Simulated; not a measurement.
# BH4 (doublet): inputs that go wrong at distance H1–H2 along a hydrogen transfer = 1.311 Å

2 inputs are run for BH4 (doublet) as typed; the log has to tell whether the result can be used and what must change.

Method: the settings change from run to run; program: unnamed code, Gaussian basis.

### 1 The geometry

The geometry derives from fragments relaxed apart (PBE0/def2-TZVP) and kept rigid, so it is no stationary point. A hydrogen atom is moved between rigid fragments.

5 atoms, charge 0, spin multiplicity 2.

Atoms are counted from 1 here; the program's logs count them from 0.

Bond lengths: H2–B3 1.170 Å, B3–H4 1.191 Å, B3–H5 1.191 Å. Angles: H2–B3–H4 115.3°, H2–B3–H5 115.3°, H4–B3–H5 129.4°.

### 2 Input 1

in.yaml

```yaml
crystal:
  periodic: [false, false, false]
  atoms:
    - {symbol: H, position_ang: [-2.302209, 0.000000, 0.000000]}
    - {symbol: H, position_ang: [-0.991209, 0.000000, 0.000000]}
    - {symbol: B, position_ang: [0.178791, 0.000000, 0.000000]}
    - {symbol: H, position_ang: [0.687865, 0.000000, 1.077008]}
    - {symbol: H, position_ang: [0.687865, 0.000000, -1.077008]}
basis:
  gaussian: {orbitals: 6-31G}
magnetization: {spin_polarized: false, initial_magnetization: 1}
hamiltonian: {xc: pbe0}
correlation: {method: sc_nevpt2, electrons: outside_noble_gas, active_space: {window: {electrons: 3, orbitals: 3}}}
scf: {omitted_lower_state_checks: [cluster_reference]}
```

Started as:

```bash
$ dft run in.yaml --threads 1 --pin off --events-out ev --progress --plain --max-ram 2393MiB
```

Log:

```text
Error: invalid value for `correlation.active_space`: it starts from restricted Hartree–Fock orbitals; set hamiltonian.xc: hf without magnetization.spin_polarized
```

Wall time 0.03 s (1 thread of Arm Neoverse N1, shared host).

Diagnosis: The run was refused. An active space is asked on a functional's orbitals. To mend it, start from Hartree-Fock.

### 3 Input 2

in.yaml

```yaml
crystal:
  periodic: [false, false, false]
  atoms:
    - {symbol: H, position_ang: [-2.302209, 0.000000, 0.000000]}
    - {symbol: H, position_ang: [-0.991209, 0.000000, 0.000000]}
    - {symbol: B, position_ang: [0.178791, 0.000000, 0.000000]}
    - {symbol: H, position_ang: [0.687865, 0.000000, 1.077008]}
    - {symbol: H, position_ang: [0.687865, 0.000000, -1.077008]}
basis:
  gaussian: {orbitals: 6-31G}
magnetization: {spin_polarized: false, initial_magnetization: 1}
hamiltonian: {pseudopotentials: {relativity: none}}
correlation: {method: mrci, electrons: outside_noble_gas}
```

The command is unchanged.

Log:

```text
Error: YAML parse error: error: line 13 column 23: unknown variant `mrci`, expected one of mp2, rpa, ccsd, ccsd_t, bccd, bccd_t, ccsdt, ccsdt_q, ccsdt_q_b, ccsdtq, fci, sc_nevpt2, fic_nevpt4_sd, fic_mrcisd_q, fic_mrcisd_q_relaxed
  --> <input>:13:23
   |
11 | magnetization: {spin_polarized: false, initial_magnetization: 1}
12 | hamiltonian: {pseudopotentials: {relativity: none}}
13 | correlation: {method: mrci, electrons: outside_noble_gas}
   |                       ^ unknown variant `mrci`, expected one of mp2, rpa, ccsd, ccsd_t, bccd, bccd_t, ccsdt, ccsdt_q, ccsdt_q_b, ccsdtq, fci, sc_nevpt2, fic_nevpt4_sd, fic_mrcisd_q, fic_mrcisd_q_relaxed
```

Run time: 0.03 s. Hardware: 1 thread of Arm Neoverse N1, shared host.

What is wrong: The run was refused. The method's name isn't one that the program knows. Cure: name one from the list in the message.

### 4 How the runs ended

| input | level | ended | cause | time |
| --- | --- | --- | --- | --- |
| 1 | NEVPT2(3,3)/6-31G | refused | an active space is asked on a functional's orbitals | 0.03 s |
| 2 | 'mrci'/6-31G | refused | the method's name isn't one that the program knows | 0.03 s |

2 refused.
